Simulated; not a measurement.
C₃H₇NS, SMILES CC(S)=CN: vertical spin-state energies, run with the program's Python interface.

Script `run_spin.py`:
```python
# -*- coding: utf-8 -*-
'''Vertical spin-state energies of C3H7NS.'''

import dft as az
from rdkit import Chem
from rdkit.Chem import AllChem

# start geometry from RDKit
rd = Chem.AddHs(Chem.MolFromSmiles('CC(S)=CN'))
AllChem.EmbedMolecule(rd, randomSeed=99)
AllChem.UFFOptimizeMolecule(rd)
geometry = az.Crystal.molecule()
for atom, xyz in zip(rd.GetAtoms(), rd.GetConformer().GetPositions()):
    geometry = geometry.atom(atom.GetSymbol(), xyz.round(5).tolist())

base = (
    geometry.calculation()
    .basis(gaussian='def2-SVP')
    .functional('cam_b3lyp')
)
found = {}
for unpaired in [0, 2]:
    report = base.spin('collinear', total=unpaired).run().report
    s = unpaired / 2
    found[unpaired] = report['free_energy_ev']
    print(f'2S+1 = {unpaired + 1}: E = {found[unpaired]:.5f} eV, <S^2> = {abs(report["mean_field"]["state"]["spin_squared"]):.3f} (pure state {s * (s + 1):.2f})')
lowest = min(found, key=found.get)
for unpaired, e in found.items():
    print(f'multiplicity {unpaired + 1}: {23.060548 * (e - found[lowest]):.1f} kcal/mol above the lowest')
```

Which spin state is lowest at this geometry, and how far above lie the others?

In order: multiplicity 1 (+0.00 eV) and multiplicity 3 (+3.76 eV), all at the one geometry.

What the script printed:

```console
$ python run_spin.py
2S+1 = 1: E = -15540.48143 eV, <S^2> = 0.000 (pure state 0.00)
2S+1 = 3: E = -15536.71858 eV, <S^2> = 2.009 (pure state 2.00)
multiplicity 1: 0.0 kcal/mol above the lowest
multiplicity 3: 86.8 kcal/mol above the lowest
```

Reading the output:
- These settings explore the input space; basis and method may be short of convergence.
- The geometry is a force-field or estimated start, not a minimum of this method, and the basis set is short of its limit. All parts are taken at fixed geometry, without zero-point energy.
- Run time: 17 s on 1 thread of Arm Neoverse V2, on a shared host, peak memory 0.47 GiB.

(A comment or docstring line of the script was reworded after the run, the code is as it ran; lines on the test bed's own set-up are left out of the output.)
